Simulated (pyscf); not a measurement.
One four-centre exchange on the singlet surface with elements of a group swapped. ωB97M-D3(BJ)/def2-TZVP, eV, from the separated reactants. PySCF, gas phase, ωB97X-D3(BJ)/def2-SVP geometries.

```tsv
step	barrier	reaction energy	imaginary mode (i cm⁻¹)
`[CH3][SiH3]` + `[AuH]` -> `[CH3][Au]` + `[SiH4]`	3.03	(withheld)	753
`[CH3][SiH3]` + `[AgH]` → `[CH3][Ag]` + `[SiH4]`	1.17	+0.40	191
```

The two saddles differ in kind: the carbon–metal bond is already formed at silver's and still long at gold's. The difference between the barriers is therefore no measure of the metal's effect, and gold may have a lower path.

Fill in the missing reaction energy.


- `[CH3][SiH3]` + `[AuH]` -> `[CH3][Au]` + `[SiH4]`, reaction energy: +0.39

Row 1: On the reactant side the descent ends in an adduct with a Au–Si, Au–H contact (not fully relaxed), 1.08 eV under the separated species and 4.07 eV under the saddle at ωB97X-D3(BJ)/def2-TZVP. On the product side the descent ends in a complex (not fully relaxed), 0.18 eV under the separated species and 2.84 eV under the saddle at ωB97X-D3(BJ)/def2-TZVP. Row 2: On the reactant side the descent ends in an adduct with a Ag–Si contact, 0.37 eV under the separated species and 1.28 eV under the saddle at ωB97X-D3(BJ)/def2-TZVP. On the product side the descent ends in an adduct with a Ag–Si, Ag–H contact, 0.62 eV under the separated species and 1.17 eV under the saddle at ωB97X-D3(BJ)/def2-TZVP. Each row is the saddle that its search found, not necessarily the lowest. Elements past Kr carry the def2 core potentials, without spin-orbit coupling.
